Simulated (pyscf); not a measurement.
Elementary routes open to H₂B–OH + H• in the gas phase (doublet surface):
A. H₂B–O• + H₂ (H–O broken; H–H formed)
B. [HB–OH]• + H₂ (B–H broken; H–H formed)

PySCF, gas phase, ωB97X-D3(BJ)/def2-SVP geometries.

Question: Rank the routes by free-energy barrier at 1200 K, lowest first, for ωB97M-D3(BJ)/def2-TZVP energies (ideal gas, 1 atm, RRHO with modes under 100 cm⁻¹ raised to 100, one conformer, R ln 2 for chiral ones without a mode under 150 cm⁻¹).

Answer: B (144.0 kJ/mol), A (160.9 kJ/mol)

Route B is the fastest of these, ahead of the next by 16.9 kJ/mol. The most stable products are those of A (ΔG = -38.7 kJ/mol), whose barrier is 16.9 kJ/mol higher: the kinetic and the thermodynamic product differ. At 298 K B is still the fastest. Only these routes are compared; each barrier is that of the saddle found, and lower ones may exist.
